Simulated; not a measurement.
in.yaml

```yaml
crystal:
  periodic: [false, false, false]
  atoms:
    - {symbol: Al, position_ang: [0.000000, 0.000000, 1.754767]}
    - {symbol: C, position_ang: [0.000000, 0.000000, -0.092933]}
    - {symbol: P, position_ang: [0.000000, 0.000000, -1.661833]}
basis:
  gaussian: {orbitals: cc-pVDZ}
total_charge: 1
magnetization: {spin_polarized: true, initial_magnetization: 1}
correlation: {method: ccsdt_q, electrons: outside_noble_gas}
```

```sh
$ dft run in.yaml --threads 1 --pin off --events-out ev --progress --plain --max-ram 2393MiB
```

The program prints:

```
922 factors; integrals over basis functions are off by at most 1.9e-7 eV
mean field evaluation 1: about -16870.5656 eV, gradient 3.2e1 eV
mean field evaluation 2: about -16870.5736 eV, gradient 3.2e1 eV
mean field evaluation 4: about -16876.2236 eV, gradient 4.2e0 eV
mean field evaluation 8: about -16876.4486 eV, gradient 3.0e-1 eV
mean field evaluation 16: about -16876.6277 eV, gradient 2.5e-2 eV
mean field evaluation 32: about -16876.6277 eV, gradient 2.0e-4 eV
mean field evaluation 64: about -16876.4254 eV, gradient 1.4e-2 eV
mean field evaluation 96: about -16873.5900 eV, gradient 1.7e-1 eV
mean field evaluation 128: about -16873.4365 eV, gradient 2.8e0 eV
mean field evaluation 160: about -16874.4405 eV, gradient 1.0e-2 eV
...
mean field -16876.62769383 eV, -620.2046283593 hartree, gradient 1.6e-6 eV, S^2 1.323491; 13 other end points of the search recorded, 0 dependent functions left out
determinant -16876.62769383 eV, -620.2046283593 hartree, with singles and doubles -16883.90210800 eV, -620.4719581490 hartree
determinant -16876.45936452 eV, -620.1984423711 hartree, with singles and doubles -16883.89243833 eV, -620.4716027953 hartree
determinant -16874.44051452 eV, -620.1242510020 hartree, with singles and doubles -16881.71795818 eV, -620.3916921237 hartree
determinant -16874.19749227 eV, -620.1153200990 hartree, with singles and doubles -16880.64808647 eV, -620.3523750637 hartree
determinant -16873.83309103 eV, -620.1019286004 hartree, with singles and doubles -16880.28375877 eV, -620.3389862676 hartree
determinant -16873.59229218 eV, -620.0930794060 hartree, with singles and doubles -16880.13875921 eV, -620.3336576318 hartree
determinant -16873.57421191 eV, -620.0924149685 hartree, with singles and doubles -16880.08584106 eV, -620.3317129256 hartree
determinant -16876.62769383 eV, -620.2046283593 hartree, with singles and doubles -16883.91517762 eV, -620.4724384487 hartree
determinant -16876.45936452 eV, -620.1984423711 hartree, with singles and doubles -16883.89940738 eV, -620.4718589031 hartree
11 core orbitals not correlated: weight in the atoms' cores, before any rotation towards them, 1.000 or more for the frozen orbitals, at most 0.000 for the correlated occupied ones
reference -16876.45936452 eV, -620.1984423711 hartree; 6, 5 occupied and 33, 34 virtual orbitals, 922 factors
second order -6.41625659 eV of doubles, -0.00000000 eV of singles
...
cycle  13  -7.94639706 eV  change   -2.1e-5 eV  update   7.0e-5
cycle  14  -7.94639464 eV  change    2.4e-6 eV  update   4.1e-5
cycle  15  -7.94644570 eV  change   -5.1e-5 eV  update   2.4e-5
cycle  16  -7.94646384 eV  change   -1.8e-5 eV  update   1.6e-5
cycle  17  -7.94646606 eV  change   -2.2e-6 eV  update   1.1e-5
cycle  18  -7.94646664 eV  change   -5.8e-7 eV  update   7.4e-6
cycle  19  -7.94645742 eV  change    9.2e-6 eV  update   5.1e-6
cycle  20  -7.94644982 eV  change    7.6e-6 eV  update   3.0e-6
cycle  21  -7.94644830 eV  change    1.5e-6 eV  update   1.5e-6
cycle  22  -7.94644799 eV  change    3.0e-7 eV  update   8.2e-7
perturbative correction -0.06414429 eV, -0.0023572593 hartree
Total energy: -16884.46995681 eV, -620.4928262078 hartree
```

The determinant lies 0.17 eV above the lowest one of its kind in the log. Its ⟨S²⟩ is 1.14 against 0.75 for a pure state. The T1 diagnostic is 0.088.

Ran on 1 thread of Arm Neoverse V2, shared host: 43 s wall, 0.38 GiB peak host memory.
